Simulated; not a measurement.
A nudged elastic band was laid between two geometries of AlH3 + H4Si (9 atoms, charge 0, multiplicity 1).

Theory: RKS PBE0-D4/6-31G*.

```yaml
movable_images: 5
climbing_image: yes
spring: 5.0 eV/Å²
optimiser: quadratic models (default)
start_path: through a guess of the saddle point
force_threshold: 0.05 eV/Å
iteration_limit: 60
end_points: relaxed
```

First end point:

```xyz
9
Properties=species:S:1:pos:R:3
Al -0.035 0.225 0.160
H 0.399 1.186 1.357
H 1.097 -0.534 -0.681
H -1.535 0.213 -0.384
Si 0.147 -2.710 1.100
H -0.345 -3.064 -0.251
H 1.622 -2.784 1.215
H -0.518 -3.531 2.147
H -0.289 -1.294 1.428
```

Last end point:

```xyz
9
Properties=species:S:1:pos:R:3
Al -0.105 -0.557 -0.127
H 0.200 0.775 1.642
H 1.153 0.219 -0.722
H -1.558 0.081 -0.280
Si 0.137 -2.831 0.767
H -0.262 -3.830 -0.272
H 1.537 -3.164 1.170
H -0.736 -3.079 1.955
H 0.176 0.092 1.959
```

Task: What changes between the two ends?

Result: Bonds broken: Al1–H2, Si5–H9. Bonds formed: Al1–Si5, H2–H9. AlH3 + H4Si becomes AlH5Si + H2.

Task: What energy profile does the band end with?

Result: The forces met the threshold. The highest image is number 3 of 0 to 6, 1.15 eV above the first end and 0.96 eV above the last; the last end lies 0.20 eV above the first. A vibrational analysis at the climbing image gives one clearly imaginary mode, 1204i cm⁻¹: a first-order saddle point. The orbitals stay closed-shell, which can raise the energy where a bond breaks towards radicals; this wasn't checked here.

| image | path coordinate (Å) | energy (eV) | Al1–H2 (Å) | Si5–H9 (Å) | Al1–Si5 (Å) |
| --- | --- | --- | --- | --- | --- |
| 0 | 0.00 | 0.00 | 1.60 | 1.52 | 3.09 |
| 1 | 0.72 | 0.01 | 1.60 | 1.51 | 3.13 |
| 2 | 1.45 | 0.22 | 1.60 | 1.53 | 2.97 |
| 3 | 2.17 | 1.15 | 1.71 | 1.90 | 2.63 |
| 4 | 2.69 | 0.53 | 1.96 | 2.34 | 2.46 |
| 5 | 3.21 | 0.23 | 2.16 | 2.78 | 2.45 |
| 6 | 3.74 | 0.20 | 2.24 | 3.16 | 2.46 |

Task: What is the geometry of the highest image?

Result: 
```xyz
9
Properties=species:S:1:pos:R:3
Al -0.105 -0.137 0.000
H 0.286 0.367 1.590
H 1.191 0.030 -0.887
H -1.664 0.038 -0.187
Si 0.131 -2.568 0.967
H -0.228 -3.278 -0.298
H 1.501 -2.998 1.365
H -0.836 -2.990 2.019
H 0.266 -0.758 1.523
```

Task: What are the harmonic wavenumbers there?

Result: 1204i, 95, 278, 284, 458, 500, 598, 633, 660, 829, 909, 923, 938, 1110, 1592, 1846, 1970, 2000, 2230, 2255, 2265 cm⁻¹.

Run time: 3.3 min on 1 thread of Arm Neoverse V1, on a shared host, peak memory 0.1 GiB.
